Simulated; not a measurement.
Two structures of CHCl2F, singlet, reached by relaxing down either side of one saddle point (PBE0-D4/def2-TZVP). Energies are electronic, without zero-point energy. Basis: def2-TZVPP and def2-QZVPP; cores frozen in the correlated methods. Extrapolation: Hartree–Fock as exp(−7.88 √X), correlation as X^−2.97. First:

```xyz
5
angstrom
C 0.3013 -0.4368 -0.0176
Cl 1.8248 -0.4985 -0.7307
Cl -0.1470 -1.9181 0.6444
H -0.7197 1.0355 0.0362
F -1.2593 1.8178 0.0676
```

Second:

```tsv
atom	x (Å)	y (Å)	z (Å)
C1	-0.0851	0.0681	-0.0516
Cl2	1.5901	0.0819	-0.5884
Cl3	-0.4632	-1.3946	0.8496
H4	-0.7262	0.1047	-0.9295
F5	-0.3155	1.1398	0.7198
```

Task: Which bonds change from the first to the second?

Result: CCl₂ + HF → CHCl₂F ([F][CH]([Cl])[Cl]); bonds formed: C1–H4, C1–F5; bonds broken: H4–F5.

Task: Give the saddle point's structure and its height above each. (Judge from chemistry; the value comes from the calculation.)

Result: Computed: 0.835 eV above the first and 3.134 eV above the second (CCSD(T) at an estimated basis limit (MP2 extrapolated from triple and quadruple zeta, plus CCSD(T) − MP2 in triple zeta)).
C1  (0.058, -0.345, -0.274)
Cl2  (1.682, -0.108, -0.572)
Cl3  (-0.316, -1.547, 0.821)
H4  (-0.708, 0.565, -0.432)
F5  (-0.716, 1.435, 0.456)
(Å)

No T1 diagnostic of these runs exceeds 0.027. The T1 diagnostic is large here, which may signal multireference character or strong orbital relaxation, so CCSD(T) is less sure. The restricted Hartree–Fock reference is unstable towards an unrestricted one at one or more of these structures.

Labels in which every atom is bracketed show which atoms are joined, not bond orders.

For scale, one of the runs: CCSD(T)/def2-TZVPP, 160 basis functions, launched by `dft run in.yaml --threads 2 --pin off --events-out ev --progress --plain --max-ram 4352MiB`. Time: 35 s of wall clock on 2 CPU threads of an Arm Neoverse V1; the host was shared. Peak host memory: 1.2 GiB.
